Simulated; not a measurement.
Two isomers of CH3NOS: A = `CN=S=O`, B = `NC(O)=S`.

Isolated molecules relaxed with PBE0-D4/def2-TZVP; ΔE leaves out vibrations. CCSD(T)/CBS is the MP2 limit (def2-TZVPP, def2-QZVPP) plus CCSD(T) − MP2 in def2-TZVPP, frozen cores. This one scheme is used for every species. DFT in def2-TZVPP. B3LYP here is the variant with VWN-RPA as its local correlation; programs differ in this. Each species was taken in one conformer, which may not be the lowest.

Q: Which is lower in electronic energy at CCSD(T)/CBS, and by how much? (Best estimate.)

A: The calculation gave: B, by 30.5 kcal/mol.

Q: Give E(B) − E(A) in kcal/mol with B3LYP, HF/def2-TZVPP, MP2/def2-TZVPP, ωB97M-V, PBE-D4, BLYP-D4, CCSD(T)/def2-TZVPP. (Best estimate.)

A: The calculation gave: B3LYP -32.2, HF/def2-TZVPP -46.4, MP2/def2-TZVPP -29.1, ωB97M-V -35.0, PBE-D4 -29.1, BLYP-D4 -27.2, CCSD(T)/def2-TZVPP -31.9. None reverses the order clearly.

Q: Does the order hold for the free energy at 298.15 K (harmonic terms from PBE0-D4)? (An estimate is asked.)

A: the program gave: Yes: G(B) − G(A) = -28.4 kcal/mol, for one conformer each.

Largest T1 diagnostic: 0.019.

From PBE to PBE0 (25 % exact exchange), in def2-TZVPP and without D4, E(B) − E(A) moves by −5.9 kcal/mol. Leaving LDA and LC-ωPBE aside and taking each functional with its dispersion term where it has one, the values, not all of them listed here, spread over 11.2 kcal/mol, from BHLYP-D4 to BLYP-D4. LDA lies −4.6 kcal/mol from PBE without D4.

Wall-clock times of runs on species here (7 atoms): BLYP-D4/def2-TZVPP single point (2 runs), 1.6 to 2 s each; PBE0-D4/def2-TZVPP single point (2 runs), 2.3 to 2.6 s each; MP2/def2-QZVPP single point, 14 s; PBE0-D4/def2-TZVP vibrational analysis (2 runs), 78 to 82 s each. They ran on 2 threads of AMD EPYC 7R13 or Arm Neoverse V1. The hosts were shared, and the program was a development build.
